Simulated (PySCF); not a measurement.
# CO (carbon monoxide): CCSDT/STO-3G

What is the vertical singlet–triplet gap of CO (carbon monoxide) at CCSDT/STO-3G? The job is set up through a Python script.

The calculation is run with PySCF 2.14.0.

33 further runs of the same task are left out: 15 that didn't finish, 18 set aside as unsound or not needed.

## (1) The molecule

CO: 2 atoms, total charge 0, spin state singlet. As SMILES, `[C-]#[O+]`. The coordinates come from a PBE0-D4/def2-TZVP relaxation.

Bond lengths: C1–O2 1.123 Å.

## (2) A single-point energy at CCSDT/STO-3G

Input file job.py:

```python
# [C-]#[O+]
from pyscf import gto, cc

mol = gto.M(
    atom='''
C        0.479900      -0.155100       0.247200
O       -0.479900       0.155100      -0.247200
''',
    charge=0,
    max_memory=1860,
    basis='sto-3g',
    spin=0,
    verbose=3,
)

calc0 = mol.RHF()
calc0.conv_tol = 1e-10
calc0.kernel()
if not calc0.converged:
    calc0 = calc0.newton().run(calc0.mo_coeff, calc0.mo_occ)

mycc = cc.CCSDT(calc0, frozen=2)
mycc.kernel()
etot = mycc.e_tot
print('E(%s) = %.9f' % ('CCSDT', etot))
```

Started as:

```
OMP_NUM_THREADS=1 python job.py
```

The program printed:

```text
converged SCF energy = -111.224005015197
_make_eris_incore_RCCSDT

WARN: A large `blksize` is being used, which may cause large memory consumption
      for storing contraction intermediates. If memory is sufficient, consider using
      `pyscf.cc.rccsdt_highm.RCCSDT` instead.

WARN: A large `blksize_oovv` is being used, which may cause large memory consumption
      for storing contraction intermediates. If memory is sufficient, consider using
      `pyscf.cc.rccsdt_highm.RCCSDT` instead.

WARN: A large `blksize_oooo` is being used, which may cause large memory consumption
      for storing contraction intermediates. If memory is sufficient, consider using
      `pyscf.cc.rccsdt_highm.RCCSDT` instead.

RCCSDT converged
E(RCCSDT) = -111.3616821605313   E_corr = -0.1376771453340844
E_corr(same-spin) = -0.0281258465992156
E_corr(oppo-spin) = -0.109551298734869
E(CCSDT) = -111.361682161
```

It took 0.85 s on 1 thread of Arm Neoverse V1, shared host; peak memory 0.12 GiB.

## (3) The triplet, same level

Input file input.py:

```python
from pyscf import gto, cc

mol = gto.Mole()
mol.atom = 'C 0.479900 -0.155100 0.247200; O -0.479900 0.155100 -0.247200'
mol.spin = 2
mol.basis = 'sto-3g'
mol.max_memory = 1860
mol.verbose = 4
mol.build()

calc0 = mol.UHF()
calc0.conv_tol = 1e-10
calc0.kernel()
if not calc0.converged:
    calc0 = calc0.newton().run(calc0.mo_coeff, calc0.mo_occ)

mycc = cc.CCSDT(calc0, frozen=2)
mycc.kernel()
e_final = mycc.e_tot
print('E(%s) = %.9f' % ('CCSDT', e_final))
```

Started as:

```
OMP_NUM_THREADS=1 python input.py
```

The program printed:

```text
PySCF version 2.14.0

[INPUT] num. atoms = 2
[INPUT] num. electrons = 14
[INPUT] charge = 0
[INPUT] spin (= nelec alpha-beta = 2S) = 2
[INPUT] symmetry False subgroup None
[INPUT] Mole.unit = angstrom
[INPUT] Symbol           X                Y                Z      unit          X                Y                Z       unit  Magmom
[INPUT]  1 C      0.479900000000  -0.155100000000   0.247200000000 AA    0.906879567179  -0.293096521920   0.467140297992 Bohr   0.0
[INPUT]  2 O     -0.479900000000   0.155100000000  -0.247200000000 AA   -0.906879567179   0.293096521920  -0.467140297992 Bohr   0.0

nuclear repulsion = 22.6117833039058
number of shells = 6
number of NR pGTOs = 30
number of NR cGTOs = 10
basis = sto-3g
ecp = {}

******** <class 'pyscf.scf.uhf.UHF'> ********
method = UHF
initial guess = minao
damping factor = 0
level_shift factor = 0
DIIS = <class 'pyscf.scf.diis.CDIIS'>
diis_start_cycle = 1
diis_space = 8
diis_damp = 0
SCF conv_tol = 1e-10
SCF conv_tol_grad = None
SCF max_cycles = 50
direct_scf = True
direct_scf_tol = 1e-13
number electrons alpha = 8  beta = 6
Set gradient conv threshold to 1e-05
init E= -111.382346022489

[... the frontier-level lines of each cycle are left out ...]


[... 66 lines left out ...]
converged SCF energy = -111.024067318946  <S^2> = 2.1848483  2S+1 = 3.1208001
[... 17 lines left out ...]
WARN: A large `blksize_v_aaa` is being used, which may cause large memory consumption
[... 3 lines left out ...]
WARN: A large `blksize_v_aab` is being used, which may cause large memory consumption
[... 11 lines left out ...]
Init t2, MP2 energy = -0.0693249419163585
[... 18 lines left out ...]
UCCSDT converged
[... 3 lines left out ...]
E(CCSDT) = -111.123210055
```

Run time: 1.1 s. Hardware: 1 thread of Arm Neoverse V1, shared host; peak memory 0.12 GiB.

## (4) Results

Level: CCSDT/STO-3G, 2 core orbitals frozen.

| quantity | value |
| --- | --- |
| singlet: total energy | -111.36168 Eh |
| singlet: dipole moment (Hartree–Fock density) | 0.18 D |
| singlet: HOMO energy (Hartree–Fock orbitals) | -12.16 eV |
| singlet: LUMO energy (Hartree–Fock orbitals) | 8.59 eV |
| singlet: HOMO–LUMO gap (Hartree–Fock orbitals) | 20.74 eV |
| singlet: correlation energy (2 core orbitals frozen) | -137.7 mEh |
| singlet: T1 diagnostic | 0.016 |
| triplet: total energy | -111.12321 Eh |
| triplet: dipole moment (Hartree–Fock density) | 1.47 D |
| triplet: HOMO energy (Hartree–Fock orbitals) (highest over α and β) | -5.78 eV |
| triplet: LUMO energy (Hartree–Fock orbitals) (lowest over α and β) | 4.14 eV |
| triplet: correlation energy (2 core orbitals frozen) | -99.1 mEh |
| triplet: ⟨S²⟩ of the reference determinant | 2.185 |
| triplet: T1 diagnostic | 0.047 |
| vertical energy of the triplet above the singlet | 6.489 eV |

**Reading.** At this shape the triplet lies 6.49 eV (626 kJ/mol) above the singlet. In a minimal basis such a difference can be off by several eV, whatever the method. ⟨S²⟩ (triplet) is 2.18 where a pure triplet has 2.00: the reference is spin-contaminated. The T1 diagnostic (triplet) of 0.047 is above the customary mark for such species, so a single reference may not serve.
